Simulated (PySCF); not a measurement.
# Telling isomers of C₄H₄O₂ apart by NMR

No relativistic terms, a single conformation, equivalent nuclei averaged, in vacuum. Spin–spin couplings from B3LYP/pcJ-1 (spin–dipole term left out of most H,H and C,H couplings); PBE0-D3(BJ)/def2-SVP geometry; shieldings: GIAO PBE0/pcSseg-1; PySCF 2.14.0 with density-fitted response routines.

Chemical shifts δ = σref − σ; 1H, 13C against TMS, all at this level. Multiplet labels drop J under 1 Hz and among equivalent protons, and merge close values. Unscaled 3J(H,H) run several per cent high. Acid and N–H amide carbonyl carbons lie up to 10 ppm further downfield in solution (hydrogen bonding). Shifts are as computed. Against solution values, carbons near 30 ppm lie about +2 ppm off and those near 130 ppm about +5 ppm. Of 1211 compounds with measured shifts, 218 miss one by over three times the rms of a fit or turn the order of signals round; such compounds aren't used in these exercises. OH and NH positions are gas-phase values without hydrogen bonding to other molecules.

(1) Tabulate the signals of `O=C(O)C1C=C1`, `C=C1CC(=O)O1` and their relative energies.

(2) What is the quickest way to tell O=C(O)C1C=C1 from C=C1CC(=O)O1?

## Answers

(1) 
| SMILES | carbon types | δC | δH | E rel. (kcal/mol) |
| --- | --- | --- | --- | --- |
| O=C(O)C1C=C1 | 1×C 3×CH | 179.9, 111.6, 17.3 | 6.89 (d, 2H), 5.71 (br s, 1H), 2.26 (t, 1H) | 22.8 |
| C=C1CC(=O)O1 | 2×C 2×CH2 | 166.9, 156.7, 91.8, 43.7 | 5.23 (dt, 1H), 4.58 (dt, 1H), 3.54 (t, 2H) | 0.0 |

Energies are electronic energies at PBE0/pcSseg-1 on these geometries, without zero-point or thermal terms, each for the one conformer computed, which needn't be the lowest.

(2) Count the carbon signals: 3 against 4. The first has an alkene CH at 111.6 ppm, the second a β carbon of an enol-ether or enamine type C=C (CH2) at 91.8 ppm. Their most deshielded carbons lie at 179.9 and 166.9 ppm. In the proton spectra the most deshielded non-exchanging signals are 6.89 (d, J = 1.9 Hz, 2H) and 5.23 (dt, J = 3.1, 2.3 Hz, 1H).

Wall-clock times with 10 atoms in the input: PBE0/pcSseg-1 NMR shielding (2 runs), 8.9 to 12 s each; B3LYP/pcJ-1 indirect spin-spin coupling (2 runs), 16 to 20 s each. They ran on one thread (processor not recorded). Each time covers all that its run computed.
